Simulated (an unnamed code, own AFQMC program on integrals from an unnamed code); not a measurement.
## CH4AlFS, singlet → CH$_{4}$AlFS⁺, doublet

```xyz
8

C    -0.1457    1.3582   -0.1836
Al    0.3244   -0.4962    0.1050
F     1.9003   -0.9409    0.4312
S    -1.1144   -2.1322    0.0294
H    -1.2287    1.4959   -0.3256
H     0.1704    1.9792    0.6703
H     0.3675    1.7537   -1.0755
H    -0.1816   -3.0748    0.2931
```

E(doublet, charge +1) − E(singlet, charge +0) at this geometry, on RHF and UHF determinants.

Basis def2-TZVP. Noble-gas cores (and the filled d shells of Ga–Kr and In–Xe) are frozen. AFQMC by an in-house program on the Cholesky factors that the unnamed code writes for its CCSD(T) run. The CISD trial takes its coefficients from CCSD amplitudes. Released means that phaseless walkers are propagated on without the constraint, phases kept. Error bars are statistical, one sigma. The errors of all members are added in quadrature.

No full CI on the walks' own integrals is used here. The released AFQMC energy serves as the reference, which it does only where one determinant dominates, the energy is flat over the last release times and near the phaseless one (40 meV or 2 meV an electron, half that with transition metals). On small molecules, where full CI could be run and the noise was under 10 meV, such values lay within 10 meV of it in 19 cases of 20, a flattering rate, since the rule was set on those same cases; what remains of the bias isn't in the error bar. Each member takes its own surest rung, up to full CI.

The best estimate is CCSD(T) at the basis-set limit (CBS: def2-TZVPP and def2-QZVPP, with their diffuse functions for anions and beside diffuse sets, CCSD(T) itself extrapolated) plus the step from CCSD(T) to AFQMC with the constraint released in def2-TZVP. Rows without CBS are in def2-TZVP; B2PLYP and the wave-function rows carry a basis error of their own. Core correlation and relativity beyond core potentials are missing, and ± holds the sampling alone.

Cautions: CH₄AlFS (singlet): the released value is read at 0.90 1/Eh with a noise of 16 meV, more than in the cases checked (meV from the phaseless value at times in 1/Eh: -2 ± 12 at 0.21, 0 ± 13 at 0.42, -8 ± 15 at 0.63, 12 ± 16 at 0.90); CH₄AlFS⁺ (doublet): the released value is read at 0.63 1/Eh with a noise of 15 meV, more than in the cases checked, later times being too noisy (meV from the phaseless value at times in 1/Eh: 6 ± 24 at 0.21, 16 ± 22 at 0.42, 22 ± 15 at 0.63, 2 ± 35 at 0.90).

Best estimate: 1004.5 ± 2.1 kJ/mol.

```json
{"level": "HF", "vertical ionization energy (kJ/mol)": "881.2", "error against the best estimate (kJ/mol)": "-123.3 ± 2.1"}
{"level": "MP2", "vertical ionization energy (kJ/mol)": "987.9", "error against the best estimate (kJ/mol)": "-16.6 ± 2.1"}
{"level": "CCSD", "vertical ionization energy (kJ/mol)": "976.4", "error against the best estimate (kJ/mol)": "-28.1 ± 2.1"}
{"level": "CCSD(T)", "vertical ionization energy (kJ/mol)": "982.6", "error against the best estimate (kJ/mol)": "-22.0 ± 2.1"}
{"level": "ph-AFQMC/CISD", "vertical ionization energy (kJ/mol)": "983.0 ± 1.9", "error against the best estimate (kJ/mol)": "-21.5 ± 2.8"}
{"level": "released AFQMC", "vertical ionization energy (kJ/mol)": "984.0 ± 2.1", "error against the best estimate (kJ/mol)": "-20.5"}
{"level": "HF/CBS", "vertical ionization energy (kJ/mol)": "880.0", "error against the best estimate (kJ/mol)": "-124.5 ± 2.1"}
{"level": "MP2/CBS", "vertical ionization energy (kJ/mol)": "1007.5", "error against the best estimate (kJ/mol)": "3.0 ± 2.1"}
{"level": "CCSD(T)/CBS", "vertical ionization energy (kJ/mol)": "1003.1", "error against the best estimate (kJ/mol)": "-1.4 ± 2.1"}
{"level": "PBE", "vertical ionization energy (kJ/mol)": "961.9", "error against the best estimate (kJ/mol)": "-42.6 ± 2.1"}
{"level": "r2SCAN", "vertical ionization energy (kJ/mol)": "975.4", "error against the best estimate (kJ/mol)": "-29.2 ± 2.1"}
{"level": "PBE0", "vertical ionization energy (kJ/mol)": "984.1", "error against the best estimate (kJ/mol)": "-20.4 ± 2.1"}
{"level": "B3LYP", "vertical ionization energy (kJ/mol)": "984.5", "error against the best estimate (kJ/mol)": "-20.0 ± 2.1"}
{"level": "wB97M-V", "vertical ionization energy (kJ/mol)": "990.0", "error against the best estimate (kJ/mol)": "-14.6 ± 2.1"}
{"level": "B2PLYP", "vertical ionization energy (kJ/mol)": "982.6", "error against the best estimate (kJ/mol)": "-22.0 ± 2.1"}
```

Correlation beyond CCSD(T) changes it by less than twice the noise. Going to the basis-set limit adds 20.5 kJ/mol at CCSD(T). The perturbative (T) step is worth +6.1 kJ/mol. The functionals spread over 28.1 kJ/mol; wB97M-V and B3LYP come nearest and PBE is 42.6 kJ/mol too low.

Best estimates are given only where the step beyond CCSD(T) is under 0.3 eV and no member's determinant is very poor (T1 over 0.05, or 0.07 for open shells, ⟨S²⟩ too high by 0.3, two states mixed), so the hardest cases are missing from such tables.

The functionals ran in a triple-zeta set and keep a basis error of their own, a few kJ/mol for each bond in atomization energies and more for double hybrids, so close places among them and the extrapolated levels can swap.

Each member of a difference takes its own highest rung, so a best estimate needn't equal the limit plus the step of one row. Released energies are given only where the last usable release times agree within the noise; a slower fall can still hide under it.

Cost, on AMD EPYC 7R13 (Zen 3): CCSD(T)/def2-TZVP in the unnamed code (2 runs), 4.4 to 7 s each on one NVIDIA H100 GPU, with one thread; PBE/def2-TZVP in the unnamed code (2 runs), 4.1 to 14 s each on one thread; B3LYP/def2-TZVP in the unnamed code (2 runs), 6 to 17 s each on one thread; PBE0/def2-TZVP in the unnamed code (2 runs), 5.5 to 28 s each on one thread; wB97M-V/def2-TZVP in the unnamed code (2 runs), 18 to 45 s each on one thread. Each time covers all that its run computed. The hosts and some GPUs were shared, so the times are rough. The unnamed code was a development build.
